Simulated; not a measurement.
Predict the output of the script below (Python API).

The script, `c3h7fos_conformers.py`:
```python
# -*- coding: utf-8 -*-
"""Rank force-field conformers of C3H7FOS by single points."""

import dft as az
from rdkit import Chem
from rdkit.Chem import AllChem

BASIS = "def2-SVP"
XC = "b3lyp"

rd = Chem.AddHs(Chem.MolFromSmiles("CCS(=O)CF"))
ids = list(AllChem.EmbedMultipleConfs(rd, numConfs=20, randomSeed=763, pruneRmsThresh=0.4))
field = [energy for _, energy in AllChem.MMFFOptimizeMoleculeConfs(rd)]
distinct = {round(e, 2): i for i, e in zip(ids, field)}
chosen = sorted(distinct.items())[:5]
found = []
for force_field, index in chosen:
    molecule = az.Crystal.molecule()
    for atom, xyz in zip(rd.GetAtoms(), rd.GetConformer(index).GetPositions()):
        molecule = molecule.atom(atom.GetSymbol(), xyz.round(5).tolist())
    base = molecule.calculation().basis(gaussian=BASIS).functional(XC)
    found.append(base.run().report["free_energy_ev"])
print("conformer   MMFF (kcal/mol)   this level (kcal/mol)")
for (force_field, index), e in zip(chosen, found):
    print(f"{index:9d} {force_field - chosen[0][0]:17.2f} {23.060548 * (e - min(found)):17.3f}")
```

```console
$ python c3h7fos_conformers.py
conformer   MMFF (kcal/mol)   this level (kcal/mol)
        9              0.00             0.000
        4              1.37             1.616
        0              1.76             0.539
        5              2.55             0.867
        6              3.42             1.834
```

Reading the output:
- The conformers keep their force-field geometries.
- b3lyp holds the VWN-RPA fit, as in Gaussian; the form of ORCA and Turbomole is b3lyp5.
- Run time: 25 s on 1 thread of Arm Neoverse V1, with other jobs on the host, peak memory 0.37 GiB.
